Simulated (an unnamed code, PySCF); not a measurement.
This unnamed-code input computes a r2SCAN/def2-TZVPD energy:

Unnamed-code input:
```yaml
crystal:
  periodic: [false, false, false]
  atoms:
    - {symbol: O, position_ang: [0.02055575, 1.37954633, -0.01097938]}
    - {symbol: C, position_ang: [-0.01134845, 0.01890589, 0.22432295]}
    - {symbol: H, position_ang: [0.91976598, 1.70434922, 0.11067332]}
    - {symbol: C, position_ang: [-1.34682762, -0.56808966, -0.05151891]}
    - {symbol: C, position_ang: [1.23987973, -0.74032850, -0.04973274]}
    - {symbol: H, position_ang: [-1.55796574, -0.61643837, -1.13244864]}
    - {symbol: H, position_ang: [1.46139415, -0.79556071, -1.12918124]}
    - {symbol: H, position_ang: [-2.13554147, 0.03305249, 0.40408140]}
    - {symbol: H, position_ang: [2.10665427, -0.27840017, 0.43425102]}
    - {symbol: H, position_ang: [-1.41082895, -1.58326961, 0.34158965]}
    - {symbol: H, position_ang: [1.16185374, -1.76302978, 0.32044181]}
basis:
  gaussian:
    orbitals: def2-TZVPD
hamiltonian:
  xc: {name: r2SCAN}
magnetization: {spin_polarized: true, initial_magnetization: 1}
output: {forces: true}
```

### Question
Write an input for the same energy in PySCF and say what it gives.

### Answer

```python
from pyscf import gto, scf, dft

mol = gto.M(
    atom='''
    O     0.02055575    1.37954633   -0.01097938
    C    -0.01134845    0.01890589    0.22432295
    H     0.91976598    1.70434922    0.11067332
    C    -1.34682762   -0.56808966   -0.05151891
    C     1.23987973   -0.74032850   -0.04973274
    H    -1.55796574   -0.61643837   -1.13244864
    H     1.46139415   -0.79556071   -1.12918124
    H    -2.13554147    0.03305249    0.40408140
    H     2.10665427   -0.27840017    0.43425102
    H    -1.41082895   -1.58326961    0.34158965
    H     1.16185374   -1.76302978    0.32044181
    ''',
    basis='def2-tzvpd',
    charge=0,
    spin=1,
    verbose=4,
)

mf = dft.UKS(mol, xc='r2scan').density_fit(auxbasis='def2-universal-jkfit')
mf.grids.level = 4
mf.conv_tol = 1e-9
mf.max_cycle = 100
mf.max_memory = 1500
mf.kernel()
if not mf.converged:
    mf = mf.newton()
    mf.kernel(mf.make_rdm1())
for _ in range(2):
    mo, _, stable, _ = mf.stability(return_status=True)
    if stable:
        break
    mf.kernel(mf.make_rdm1(mo, mf.mo_occ))
mf.analyze()
```
It gives -193.67094 Eh, and the unnamed code -193.67083 Eh, a difference of 0.11 mEh, from the treatment of integrals and grids.

It need not be the lowest isomer of its formula.
